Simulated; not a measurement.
A run for the program: R-CCSD(T)/aug-cc-pVDZ on C3H4 (SMILES C=C=C) with ghost functions, monomers drawn apart or pushed together.

Input:
```yaml
crystal:
  periodic: [false, false, false]
  atoms:
    - {symbol: C, position_ang: [-0.11969539, -1.72576278, 3.58584226]}
    - {symbol: C, position_ang: [-0.13624255, -0.53747701, 4.11293819]}
    - {symbol: C, position_ang: [-0.15158050, 0.65478491, 4.63037442]}
    - {symbol: H, position_ang: [-1.03071160, -2.20229003, 3.24245054]}
    - {symbol: H, position_ang: [0.80573304, -2.27848261, 3.47178063]}
    - {symbol: H, position_ang: [-0.03770559, 1.53720817, 4.01079434]}
    - {symbol: H, position_ang: [-0.27847506, 0.80548754, 5.69616960]}
basis:
  gaussian:
    orbitals: aug-cc-pVDZ
    ghost_atoms:
      - {symbol: N, position_ang: [0.30354768, 1.69793685, 0.84836188]}
      - {symbol: N, position_ang: [0.31512451, 0.74417632, 0.31923992]}
magnetization: {spin_polarized: false}
correlation: {method: ccsd_t, electrons: outside_noble_gas}
scf: {lower_state_search: off}
```

The head of its log:

```
WARN dft: RAYON_NUM_THREADS=2 ignored (pool sized by the plan → 2); use --threads N
Functional definition: HF
these checks for a lower state are left out or cut short: stability, starts, cluster_reference, orbital_swaps, neighbouring_geometries, increment
integrals: 0.38 GiB planned
1305 factors; integrals over basis functions are off by at most 6.7e-4 eV
mean field: 0.36 GiB planned
mean field evaluation 1: about -3150.8583 eV, gradient 2.7e1 eV
mean field evaluation 2: about -3150.8584 eV, gradient 2.7e1 eV
mean field evaluation 4: about -3153.1402 eV, gradient 2.7e0 eV
mean field evaluation 8: about -3153.1718 eV, gradient 7.3e-2 eV
mean field -3153.17183826 eV, -115.8769277595 hartree, gradient 2.6e-6 eV, S^2 0.000000; 0 other end points of the search recorded, 0 dependent functions left out
3 core orbitals not correlated
reference -3153.17183826 eV, -115.8769277595 hartree; 8, 8 occupied and 140, 140 virtual orbitals, 1305 factors
```

Q: Give the final energy of this run.

A: -116.3323 hartree (reference determinant -115.8769, T1 diagnostic 0.011).
